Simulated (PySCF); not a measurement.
**One shape, several levels: C5H7N (3-methylpyrrole)**

Wanted: a comparison of 6 runs (HF/STO-3G, HF/def2-SVP, B2PLYP/6-31G, B3LYP/6-31G*, M06-2X/6-31G*, PBE0/def2-SVP) of C5H7N (3-methylpyrrole). 

The results are computed with PySCF 2.14.0.

## Step 1: The structure to begin with

C5H7N: 13 atoms, total charge 0, spin state singlet. As SMILES, `Cc1cc[nH]c1`. The coordinates come from a PBE0-D4/def2-TZVP relaxation.

Bond lengths: C1–C2 1.490 Å, C2–C3 1.421 Å, C3–C4 1.371 Å, C4–N5 1.361 Å, C2–C6 1.373 Å, N5–C6 1.366 Å, C1–H7 1.094 Å, C1–H8 1.094 Å, C1–H9 1.092 Å, C3–H10 1.080 Å, C4–H11 1.078 Å, N5–H12 1.003 Å, C6–H13 1.079 Å. Some angles: C1–C2–C3 126.9°, C1–C2–C6 126.6°, C3–C2–C6 106.5°, C2–C3–C4 107.8°, C3–C4–N5 107.7°, C4–N5–C6 109.7°, C2–C6–N5 108.3°, C2–C1–H7 111.6°, C2–C1–H8 111.6°, C2–C1–H9 111.1°.

## Step 2: Energy and forces at HF/STO-3G (run 1)

File input.py:

```python
from pyscf import gto

mol = gto.M(
    atom='''
C     -0.859750    -1.290154     3.330094
C     -0.201653    -0.299635     0.778133
C      1.036061    -1.629171    -1.199352
C      1.268044    -0.018104    -3.214122
N      0.221986     2.233203    -2.538469
C     -0.675483     2.086088    -0.123153
H      0.822806    -1.896699     4.366193
H     -2.122654    -2.921932     3.208698
H     -1.806616     0.149477     4.464459
H      1.683973    -3.562776    -1.140922
H      2.088488    -0.296574    -5.058060
H      0.124306     3.767623    -3.645849
H     -1.579509     3.678692     0.772312
''',
    unit='bohr',
    spin=0,
    charge=0,
    verbose=3,
    basis='sto-3g',
    max_memory=1860,
)

mf = mol.RHF()
mf.conv_tol = 1e-10
mf.kernel()
if not mf.converged:
    mf = mf.newton().run(mf.mo_coeff, mf.mo_occ)

e_tot = mf.e_tot
print(f'total energy: {e_tot:.8f} hartree')
grad = mf.nuc_grad_method().kernel()
mf.analyze()
```

On the command line:

```console
$ OMP_NUM_THREADS=1 python input.py
```

Output:

```text
converged SCF energy = -244.80903706069
total energy: -244.80903706 hartree
--------------- RHF gradients ---------------
         x                y                z
0 C     0.0065696867     0.0099482048    -0.0255168974
1 C     0.0013777197    -0.0278384712     0.0210837739
2 C    -0.0061296918    -0.0059104967     0.0208697773
3 C    -0.0090053986     0.0368683890    -0.0096907252
4 N     0.0015654867    -0.0081174353     0.0032353503
5 C     0.0057453386     0.0173946065    -0.0300426394
6 H     0.0036569625    -0.0013352037     0.0026864459
7 H    -0.0030048615    -0.0036553617     0.0000711687
8 H    -0.0023660681     0.0031727310     0.0032060691
9 H     0.0008296948    -0.0021412559    -0.0002128775
10 H    -0.0004102682    -0.0001792650     0.0011936188
11 H     0.0011441232    -0.0176268843     0.0126711656
12 H     0.0000272758    -0.0005795573     0.0004457700
----------------------------------------------
**** MO energy ****
MO #1   energy= -15.4068654556686  occ= 2
MO #2   energy= -11.0371590559355  occ= 2
MO #3   energy= -11.0313317299702  occ= 2
MO #4   energy= -11.0307078927166  occ= 2
MO #5   energy= -10.993688603444   occ= 2
MO #6   energy= -10.9804904168271  occ= 2
MO #7   energy= -1.22903096001809  occ= 2
MO #8   energy= -1.00192151953407  occ= 2
MO #9   energy= -0.928021573145253 occ= 2
MO #10  energy= -0.87500838747048  occ= 2
MO #11  energy= -0.728569964613513 occ= 2
MO #12  energy= -0.687211791394247 occ= 2
MO #13  energy= -0.669416934071668 occ= 2
MO #14  energy= -0.54019636060465  occ= 2
MO #15  energy= -0.538500067982443 occ= 2
MO #16  energy= -0.52095761614789  occ= 2
MO #17  energy= -0.508064932875357 occ= 2
MO #18  energy= -0.499276712200849 occ= 2
MO #19  energy= -0.463275539738158 occ= 2
MO #20  energy= -0.433720670607114 occ= 2
MO #21  energy= -0.27030098430624  occ= 2
MO #22  energy= -0.23092241755811  occ= 2
MO #23  energy= 0.329169734824572  occ= 0
MO #24  energy= 0.405236672274656  occ= 0
MO #25  energy= 0.572511652515122  occ= 0
MO #26  energy= 0.645427703519763  occ= 0
MO #27  energy= 0.654812534488843  occ= 0
MO #28  energy= 0.697862864650817  occ= 0
MO #29  energy= 0.718946876319119  occ= 0
MO #30  energy= 0.731883303510556  occ= 0
MO #31  energy= 0.739355688833051  occ= 0
MO #32  energy= 0.752889425883443  occ= 0
MO #33  energy= 0.796438566711097  occ= 0
MO #34  energy= 0.831687420301297  occ= 0
MO #35  energy= 1.00314125910536   occ= 0
MO #36  energy= 1.07063303391786   occ= 0
MO #37  energy= 1.15069890934114   occ= 0
 ** Mulliken atomic charges  **
charge of    0C =     -0.09997
charge of    1C =     -0.03282
charge of    2C =     -0.10025
charge of    3C =     -0.00572
charge of    4N =     -0.11064
charge of    5C =     -0.01881
charge of    6H =      0.03524
charge of    7H =      0.03524
charge of    8H =      0.03394
charge of    9H =      0.03123
charge of   10H =      0.04003
charge of   11H =      0.15498
charge of   12H =      0.03755
Dipole moment(X, Y, Z, Debye): -0.10886,  1.45612, -1.00966
```

It took 6.9 s on 1 thread of Intel Xeon at 2.50GHz (Skylake/Cascade Lake), shared host; peak memory 0.12 GiB.

## Step 3: Energy and gradient at HF/def2-SVP (run 2)

input.py, as its differences from that of step 2:

```diff
@@ -1,4 +1,5 @@
+import pyscf.grad
 from pyscf import gto
 
-mol = gto.M(
+molecule = gto.M(
     atom='''
@@ -18,11 +19,9 @@
 ''',
+    basis='def2-svp',
+    verbose=3,
+    max_memory=1860,
     unit='bohr',
-    spin=0,
-    charge=0,
-    verbose=3,
-    basis='sto-3g',
-    max_memory=1860,
 )
 
-mf = mol.RHF()
+mf = molecule.RHF()
 mf.conv_tol = 1e-10
@@ -32,5 +31,5 @@
 
-e_tot = mf.e_tot
-print(f'total energy: {e_tot:.8f} hartree')
-grad = mf.nuc_grad_method().kernel()
+energy = mf.e_tot
+print('E(%s) = %.9f' % ('HF', energy))
+grad = mf.Gradients().kernel()
 mf.analyze()
```

On the command line:

```console
$ OMP_NUM_THREADS=1 python input.py
```

Output:

```text
converged SCF energy = -247.670411989121
[... 16 lines left out ...]
MO #7   energy= -1.27894077220676  occ= 2
[... 13 lines left out ...]
MO #21  energy= -0.333632849723541 occ= 2
[... 13 lines left out ...]
MO #35  energy= 0.469918624854264  occ= 0
[... 13 lines left out ...]
MO #49  energy= 0.866620420689934  occ= 0
[... 13 lines left out ...]
MO #63  energy= 1.24657950116848   occ= 0
[... 13 lines left out ...]
MO #77  energy= 1.92308608681403   occ= 0
[... 13 lines left out ...]
MO #91  energy= 2.31665522599762   occ= 0
[... 13 lines left out ...]
MO #105 energy= 2.99671695076839   occ= 0
[... 13 lines left out ...]
MO #119 energy= 4.02599837266795   occ= 0
[... 14 lines left out ...]
Dipole moment(X, Y, Z, Debye): -0.10281,  1.47335, -1.04004
```

It took 34 s on 1 thread of Intel Xeon at 2.50GHz (Skylake/Cascade Lake), shared host; peak memory 0.31 GiB.

Runs 3 to 4 aren't shown in full; the table further down has their settings and results.

## Step 4: Energy and gradient at M06-2X/6-31G(d) (spherical functions) (run 5)

File calc.py:

```python
# 3-methylpyrrole
import pyscf.grad
from pyscf import gto, dft

mol = gto.M(
    atom='''
C     -0.454960    -0.682720     1.762210
C     -0.106710    -0.158560     0.411770
C      0.548260    -0.862120    -0.634670
C      0.671020    -0.009580    -1.700840
N      0.117470     1.181760    -1.343300
C     -0.357450     1.103910    -0.065170
H      0.435410    -1.003690     2.310490
H     -1.123260    -1.546220     1.697970
H     -0.956020     0.079100     2.362490
H      0.891120    -1.885340    -0.603750
H      1.105180    -0.156940    -2.676610
H      0.065780     1.993740    -1.929300
H     -0.835840     1.946680     0.408690
''',
    charge=0,
    basis='6-31g*',
    max_memory=1860,
    verbose=4,
)

calc0 = dft.RKS(mol, xc='m06-2x')
calc0.conv_tol = 1e-10
calc0.grids.level = 5
calc0.kernel()
if not calc0.converged:
    calc0 = calc0.newton().run(calc0.mo_coeff, calc0.mo_occ)

etot = calc0.e_tot
print(f'total energy: {etot:.8f} hartree')
grad = calc0.Gradients().kernel()
calc0.analyze()
```

On the command line:

```console
$ OMP_NUM_THREADS=1 python calc.py
```

Output:

```text
PySCF version 2.14.0

[... 85 lines left out ...]
total energy: -249.36497932 hartree
[... 27 lines left out ...]
MO #7   energy= -1.07784712746777  occ= 2
[... 12 lines left out ...]
MO #20  energy= -0.397206138458786 occ= 2
[... 12 lines left out ...]
MO #33  energy= 0.307812083673661  occ= 0
[... 12 lines left out ...]
MO #46  energy= 0.713341429434579  occ= 0
[... 12 lines left out ...]
MO #59  energy= 1.03561112875281   occ= 0
[... 12 lines left out ...]
MO #72  energy= 1.61773197374036   occ= 0
[... 12 lines left out ...]
MO #85  energy= 2.32756658753346   occ= 0
[... 12 lines left out ...]
MO #98  energy= 3.13125945605379   occ= 0
[... 114 lines left out ...]
Dipole moment(X, Y, Z, Debye): -0.10503,  1.47413, -1.03509
```

Run time: 2.2 min. Hardware: 1 thread of Intel Xeon at 2.50GHz (Skylake/Cascade Lake), shared host; peak memory 1 GiB.

## Step 5: Energy and gradient at PBE0/def2-SVP (run 6)

File job.py:

```python
# 3-methylpyrrole
from pyscf import gto, dft

mol = gto.M(
    atom=[
    ('C', (-0.454960, -0.682720, 1.762210)),
    ('C', (-0.106710, -0.158560, 0.411770)),
    ('C', (0.548260, -0.862120, -0.634670)),
    ('C', (0.671020, -0.009580, -1.700840)),
    ('N', (0.117470, 1.181760, -1.343300)),
    ('C', (-0.357450, 1.103910, -0.065170)),
    ('H', (0.435410, -1.003690, 2.310490)),
    ('H', (-1.123260, -1.546220, 1.697970)),
    ('H', (-0.956020, 0.079100, 2.362490)),
    ('H', (0.891120, -1.885340, -0.603750)),
    ('H', (1.105180, -0.156940, -2.676610)),
    ('H', (0.065780, 1.993740, -1.929300)),
    ('H', (-0.835840, 1.946680, 0.408690)),
],
    charge=0,
    basis='def2-svp',
    verbose=3,
    max_memory=1860,
    spin=0,
)

ks = dft.RKS(mol)
ks.xc = 'pbe0'
ks.conv_tol = 1e-10
ks.grids.level = 5
ks.kernel()
if not ks.converged:
    ks = ks.newton().run(ks.mo_coeff, ks.mo_occ)

e_tot = ks.e_tot
print('E(%s) = %.9f' % ('PBE0', e_tot))
grad = ks.nuc_grad_method().kernel()
ks.analyze()
```

On the command line:

```console
$ OMP_NUM_THREADS=1 python job.py
```

Output:

```text
converged SCF energy = -249.016724195258
[... 16 lines left out ...]
MO #7   energy= -0.993285409258102 occ= 2
[... 13 lines left out ...]
MO #21  energy= -0.242051875960329 occ= 2
[... 13 lines left out ...]
MO #35  energy= 0.317933650661662  occ= 0
[... 13 lines left out ...]
MO #49  energy= 0.660871164312944  occ= 0
[... 13 lines left out ...]
MO #63  energy= 1.00571652912206   occ= 0
[... 13 lines left out ...]
MO #77  energy= 1.66333346352701   occ= 0
[... 13 lines left out ...]
MO #91  energy= 2.02470340946656   occ= 0
[... 13 lines left out ...]
MO #105 energy= 2.67046770239472   occ= 0
[... 13 lines left out ...]
MO #119 energy= 3.65082238688765   occ= 0
[... 14 lines left out ...]
Dipole moment(X, Y, Z, Debye): -0.12249,  1.48723, -1.00200
```

Wall time 2.1 min (1 thread of Intel Xeon at 2.50GHz (Skylake/Cascade Lake), shared host); peak memory 1.3 GiB.

## Step 6: Overview of the runs

```csv
run,level,task,frozen core orbitals,energy (Eh),dipole moment (D),HOMO energy (eV),LUMO energy (eV),wall time
1,HF/STO-3G,gradient,–,-244.809037,1.78,-6.28,8.96,6.9 s
2,HF/def2-SVP,gradient,–,-247.670412,1.81,-7.94,4.88,34 s
3,B2PLYP/6-31G,energy,6,-249.038840,1.74,-6.47,3.18,42 s
4,B3LYP/6-31G* (spherical functions),gradient,–,-249.478468,1.77,-5.36,1.57,96 s
5,M06-2X/6-31G* (spherical functions),gradient,–,-249.364979,1.80,-6.77,2.72,2.2 min
6,PBE0/def2-SVP,gradient,–,-249.016724,1.80,-5.87,1.45,2.1 min
```

## Step 7: Summary of results

| quantity | value |
| --- | --- |
| run 6: total energy | -249.01672 Eh |
| run 6: dipole moment | 1.80 D |
| run 6: HOMO energy | -5.87 eV |
| run 6: LUMO energy | 1.45 eV |
| run 6: HOMO–LUMO gap | 7.32 eV |
| run 6: largest force on an atom | 0.374 eV/Å |

The dipole moment (its size) runs from 1.74 D (B2PLYP/6-31G) to 1.81 D (HF/def2-SVP). The two ends differ in method and basis. A double hybrid's value is that of its SCF part. The HOMO–LUMO gap runs from 6.93 eV (B3LYP/6-31G*) to 15.24 eV (HF/STO-3G). Totals of different functionals can't be ranked against each other. In run 1 the basis is minimal, so the values are rough. All runs together took 7.3 min, the longest 2.2 min.
